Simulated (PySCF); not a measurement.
**C3H10P2: core ionisation energies**

Species: C3H10P2.
Bonds: C1–P2, P2–C3, P2–C4, C4–P5. Hydrogens: H6, H7, H8 on C1; H9, H10, H11 on C3; H12, H13 on C4; H14, H15 on P5.

Method used: PySCF, delta-SCF UKS SCAN, pcX-2 on the ionised atom, pcseg-1 elsewhere, spin-free X2C. Vertical ΔSCF values, vacuum level as zero.

Q: What binding energy does each computed site have?

A: 
```
atom(s)    bonded to    level  binding energy (eV)  2p1/2 (eV)  above the level's lowest (eV)  count
     P2          3 C  P 2p3/2               135.96      136.86                           0.00      1
     P5    C and 2 H  P 2p3/2               136.26      137.15                          +0.30      1
  C1/C3    3 H and P     C 1s               290.30           –                           0.00      2
     C4  2 H and 2 P     C 1s               290.32           –                          +0.02      1
     P2          3 C     P 1s              2149.57           –                           0.00      1
     P5    C and 2 H     P 1s              2149.83           –                          +0.26      1
```

The 2 C 1s values lie within 0.02 eV of each other; Gaussian lines of 0.5 eV full width would blend them into one maximum.

The listed P 1s values span 0.26 eV, from P2 (bonded to 3 C) to P5 (bonded to C and 2 H).

Lowest listed P 2p3/2: P2, bonded to 3 C. Highest, 0.30 eV above it: P5, bonded to C and 2 H. Summing the Pauling electronegativity differences to the bonded atoms, each weighted by its formal bond order, gives +1.08 for the lowest site and +0.38 for the highest; the largest sum, +1.08, belongs to P2, 0.30 eV below the top. The smallest sum, +0.38, belongs to P5, 0.30 eV above the lowest.

Q: Which effective nuclear charge Zeff reproduces each element's mean 1s value in the hydrogen-like formula E = 13.606 eV × Zeff²?

A: C (Z = 6): mean 290.3 eV, Zeff = 4.62, Z − Zeff = 1.38; P (Z = 15): mean 2149.7 eV, Zeff = 12.57, Z − Zeff = 2.43. Means run over the listed sites, weighted by atom count.

Q: What is the longest wavelength that can ionise P 1s of P2 vertically?

A: λ = hc/E = 12398.42 eV Å / 2149.57 eV = 5.768 Å.

One atom of each set of topologically equivalent atoms was ionised and stands for the set; in this conformer not all members are related by symmetry, and their own values weren't computed. 2p3/2 and 2p1/2 are the ΔSCF energy of one spin-free 2p hole plus the eigenvalues of a spin–orbit and ligand-field matrix of the shell. 2p1/2 minus 2p3/2 (ligand field included): P 0.89 eV. The structure is a single GFN2-xTB conformer in the gas phase; no vibrational or solvent corrections.

The values belong to the conformer `[CH3:1][P:2]([CH3:3])[CH2:4][PH2:5]`: C1–P2–C4–P5 178°, H–P5–C4–P2 49°, H–P5–C4–P2 -43°.

Timing: the PySCF run behind this (15 atoms in its input) took 3.1 min (wall time) on one thread (processor not recorded).
